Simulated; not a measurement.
A run for the program: U-CCSD(T)/cc-pVTZ on CHN (SMILES C#N), a point of a bond scan (R = 0.853 Å).

Input:
```yaml
crystal:
  periodic: [false, false, false]
  atoms:
    - {symbol: C, position_ang: [-0.00000000, -0.00000000, -0.49688465]}
    - {symbol: N, position_ang: [0.00000000, 0.00000000, 0.64927711]}
    - {symbol: H, position_ang: [-0.00000000, -0.00000000, -1.35028243]}
basis:
  gaussian:
    orbitals: cc-pVTZ
correlation: {method: ccsd_t, electrons: outside_noble_gas}
scf: {omitted_lower_state_checks: [cluster_reference]}
magnetization: {spin_polarized: true, initial_magnetization: 0}
```

Output:

```
WARN dft: RAYON_NUM_THREADS=2 ignored (pool sized by the plan → 2); use --threads N
Functional definition: HF
these checks for a lower state are left out or cut short: cluster_reference
integrals: 0.07 GiB planned
428 factors; integrals over basis functions are off by at most 1.3e-3 eV
mean field: 0.11 GiB planned
mean field evaluation 1: about -2525.5577 eV, gradient 1.6e1 eV
mean field evaluation 2: about -2525.5608 eV, gradient 1.6e1 eV
mean field evaluation 4: about -2526.8287 eV, gradient 2.1e0 eV
mean field evaluation 8: about -2526.8556 eV, gradient 7.1e-5 eV
mean field evaluation 16: about -2526.8553 eV, gradient 6.1e-2 eV
mean field -2526.85559385 eV, -92.8602303099 hartree, gradient 9.0e-7 eV, S^2 0.000000; 2 other end points of the search recorded, 0 dependent functions left out
2 core orbitals not correlated
reference -2526.85559385 eV, -92.8602303099 hartree; 5, 5 occupied and 67, 67 virtual orbitals, 428 factors
second order -9.32305106 eV of doubles, -0.00000000 eV of singles
coupled cluster: 0.22 GiB planned
cycle   1  -9.06249660 eV  change    2.6e-1 eV  update   7.9e-2
cycle   2  -9.37618654 eV  change   -3.1e-1 eV  update   2.4e-2
cycle   3  -9.43596185 eV  change   -6.0e-2 eV  update   1.1e-2
cycle   4  -9.43645422 eV  change   -4.9e-4 eV  update   2.6e-3
cycle   5  -9.43739582 eV  change   -9.4e-4 eV  update   7.7e-4
cycle   6  -9.43738052 eV  change    1.5e-5 eV  update   2.2e-4
cycle   7  -9.43747408 eV  change   -9.4e-5 eV  update   5.0e-5
cycle   8  -9.43749966 eV  change   -2.6e-5 eV  update   1.3e-5
cycle   9  -9.43749532 eV  change    4.3e-6 eV  update   3.2e-6
perturbative correction -0.46919588 eV, -0.0172426306 hartree
Total energy: -2536.76228506 eV, -93.2242944967 hartree
Checks for a lower state left out: cluster_reference
```

The run converged.

Cost: around 4 core-seconds (rough).
